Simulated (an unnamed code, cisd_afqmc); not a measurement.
System: C2H, charge 1, singlet. A triplet may lie lower; no result for it is given here. C2H+ (parent SMILES C#[C], singlet).
B3LYP-D3(BJ)/def2-TZVP minimum from the unnamed code:
```xyz
3

C      0.7620     0.1642     0.1293
C     -0.5009    -0.1573    -0.1417
H     -1.5667    -0.0413     0.0742
```
Charge +1, spin multiplicity 1.

Total energies in aug-cc-pVDZ, 8 correlated electrons, 2 frozen orbitals. Open shells are spin-unrestricted; no spin-orbit coupling. Cores are frozen in correlated methods. No relativity. AFQMC/CISD: phaseless, guided by CISD from CCSD amplitudes; bars are statistical, one sigma. Outlying blocks are dropped, and bars are widened where a walk drifts. Over all cases where full CI ran beside it in this data, AFQMC minus full CI had a median of +0.1 mEh and passed +0.4 mEh in a tenth of the cases. The CCSD T1 diagnostic of C2H+ (parent SMILES [C]#C, singlet) reaches 0.185 in the sets run. The restricted determinant of C2H+ (parent SMILES [C]#C, singlet) is a saddle point, not a minimum: the search also met lower determinants, near -75.7089 Eh, but did not converge them. All rows start from the higher determinant of the HF row. The spin of C2H+ (parent SMILES [C]#C, singlet) was assumed.

```tsv
method	program	energy (Eh)	minus CCSDTQ (mEh)
HF	unnamed code	-75.70507	257.87
MP2	unnamed code	-75.88910	73.85
CCSD	unnamed code	-75.94303	19.91
CCSD(T)	unnamed code	-75.96568	-2.73
CCSDT(Q)	unnamed code	-75.96800	-5.06
CCSDTQ	unnamed code	-75.96295	0.00
AFQMC/CISD	cisd_afqmc	-75.9599 ± 0.0004	3.0 ± 0.4
```

Rough core times of the unnamed code's runs on a shared machine: CCSD(T) 20 s, CCSDT(Q) 40 s, CCSDTQ 20 min.
